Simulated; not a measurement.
We consider GeS (Pnma, No. 62), described by rVV10 (PAW).

The input as run:

Input:
```yaml
crystal:
  lattice:
    - [3.7719503768, 0.0, 0.0]
    - [0.0, 4.4756173222, 0.0]
    - [0.0, 0.0, 10.9214705213]
  atoms:
    - { symbol: Ge, position: [0.25, 0.3607498731, 0.3754630672] }
    - { symbol: Ge, position: [0.25, 0.1392501269, 0.8754630672] }
    - { symbol: Ge, position: [0.75, 0.6392501269, 0.6245369328] }
    - { symbol: Ge, position: [0.75, 0.8607498731, 0.1245369328] }
    - { symbol: S, position: [0.25, 0.4930205632, 0.1506592643] }
    - { symbol: S, position: [0.25, 0.0069794368, 0.6506592643] }
    - { symbol: S, position: [0.75, 0.5069794368, 0.8493407357] }
    - { symbol: S, position: [0.75, 0.9930205632, 0.3493407357] }
basis:
  ecutwfc: 520
  ecutrho_ratio: 4
  xc_grid: 2
kpoints:
  mp_grid: { grid: [16, 14, 6] }
hamiltonian:
  xc: { exchange: rpw86, correlation: pbe }
  dispersion: rvv10
  pseudopotentials: { kind: paw }
scf:
  occupations: { method: fermi_dirac, width: 0.05 }
output:
  forces: true
  stress: true
  eigenvalues: true
relax:
  f_tol: 0.004
  escape_saddle: false
  max_steps: 80
  cell: { stress_tol: 0.02, fix: [volume] }
```

Output (set-up and result lines):

```
Relaxation: its limit of steps is 80 (relax.max_steps)
Crystal: 8 atoms, lattice volume = 184.374 Å³
Basis set: ecut = 520 eV, 4919 PW (Γ), exchange–correlation on 60×72×180 points (8 copies of the dense FFT grid, shifted against one another)
Bands: 48, of which v1, the nominal top of the filled ones, is band 40 counted from 1 (39 counted from 0)
Symmetry: 8 space group operations
Space group: Pnma (ITA 62), of the structure as read, at distance tolerance 5.7e-5 Å
k-points: 288 of 1344
Functional: x = rpw86, c = pbe(β = 0.06672455060314922) + rvv10(b = 6.3, C = 0.0093)
SCF iter   1: F=—  HF=-20955.731207 eV  |F-HF|=—  |Δ(HF+E_count)|=         —  Δρ=5.51e-3  dr2=3.06e-2
SCF iter   2: F=—  HF=-20955.700009 eV  |F-HF|=—  |Δ(HF+E_count)|=   3.12e-2  Δρ=1.79e-3  dr2=6.07e-3
  ...
SCF 1 converged in 7 iterations: F = -20955.698670 eV  dr2 = 4.64e-9
Crystal: 8 atoms, lattice volume = 184.374 Å³
Basis set: ecut = 520 eV, 4949 PW (Γ), exchange–correlation on 60×72×180 points (8 copies of the dense FFT grid, shifted against one another)
Initial density: handed on by an earlier stage of this run
  ...
Crystal: 8 atoms, lattice volume = 184.374 Å³
Basis set: ecut = 520 eV, 4961 PW (Γ), exchange–correlation on 60×72×180 points (8 copies of the dense FFT grid, shifted against one another)
SCF 6 converged in 6 iterations: F = -20955.723913 eV  dr2 = 3.06e-10
Crystal: 8 atoms, lattice volume = 184.374 Å³
SCF 7 converged in 5 iterations: F = -20955.723941 eV  dr2 = 4.00e-10
Crystal: 8 atoms, lattice volume = 184.374 Å³
SCF iter   5: F=—  HF=-20955.723988 eV  |F-HF|=—  |Δ(HF+E_count)|=   2.96e-9  Δρ=2.07e-7  dr2=4.67e-11
SCF iter   6: F=-20955.723988 eV  HF=-20955.723988 eV  |F-HF|=1.46e-11  |Δ(HF+E_count)|=  1.82e-11  Δρ=7.76e-8  dr2=8.59e-12
SCF 8 converged in 6 iterations: F = -20955.723988 eV  dr2 = 8.59e-12
SCF converged after 6 iterations
Free energy (F): -20955.723988 eV
Internal energy: -20955.723988 eV  (E = F + TS)
E sigma→0 (E₀):  -20955.723988 eV
Fermi energy:    6.677800 eV
--- Stress (GPa, compression-positive) ---
       -0.969478       0.000000       0.000000
        0.000000      -0.967637       0.000000
        0.000000       0.000000      -0.971410
  P = ⅓ Tr σ = -0.9695 GPa (-9.695 kbar)
```

The cell is one volume of an energy–volume scan, off the minimum.

The PAW data were made under PBE.

Note: the cell is over a tenth larger than the published one: its volume was set by the scan and held fixed while shape and atoms relaxed, and the negative pressure shows that it is stretched past this level's own minimum. The excess is thus not the level's error alone.

Cost on a shared machine: around 30 core-minutes (rough).
